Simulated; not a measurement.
Ideal-gas functions of `[NH2][Mg][OH]` at 500 K and 1 bar, from a frequency run at PBE0-D4/def2-TZVP.

Molar mass 57.34 g/mol, point group Cs (symmetry number 1), electronic degeneracy 1, moments of inertia 1.46, 119.268, 120.466 u Å². Harmonic wavenumbers (cm⁻¹, unscaled): 111, 155, 157, 166, 272, 539, 581, 869, 1559, 3588, 3669, 4070.

Use S(trans) = R[1.5 ln M + 2.5 ln T − 1.1517]; rotational temperatures θ = 24.2544 K / I; S(rot) = R[ln(√π/σ · √(T³/θAθBθC)) + 1.5]; for each mode x = 1.438777 ν̃/T, S = R[x/(eˣ − 1) − ln(1 − e⁻ˣ)] and H = RT x/(eˣ − 1); 1 cm⁻¹ = 0.0119627 kJ/mol; R = 8.31446 J/(mol·K).

Problem. By hand: the entropy, in J/(mol·K).

Solution. Translation 170.1. Rotation: θ = 16.6126, 0.2034, 0.2013 K, giving 96.3. Vibration, mode by mode: 17.84, 15.10, 14.99, 14.54, 10.56, 5.45, 4.95, 2.57, 0.52, 0.00, 0.00, 0.00, in all 86.5. Electronic 0.0. Sum 352.9 J/(mol·K).

Problem. By hand: H − E and G − E in kJ/mol, counted from the electronic energy.

Solution. Zero-point energy ½ × 15736 × 0.0119627 = 94.1; thermal vibration 20.6; translation, rotation and pV give 4 RT = 16.6. H − E = 131.3 kJ/mol, and G − E = 131.3 − 500 × 352.9/1000 = -45.1 kJ/mol.

Vibration gives 25 % of the entropy, 17.8 J/(mol·K) of it from the mode under 150 cm⁻¹: soft modes count most, and the harmonic formula is weakest for them. The sum counts one conformer and one mirror image; others add a mixing term.

Wall-clock times of runs on this molecule (6 atoms): PBE0-D4/def2-TZVP relaxation, 4.9 s; PBE0-D4/def2-TZVP vibrational analysis, 16 s. They ran on 2 threads (processor not recorded). The program was a development build.
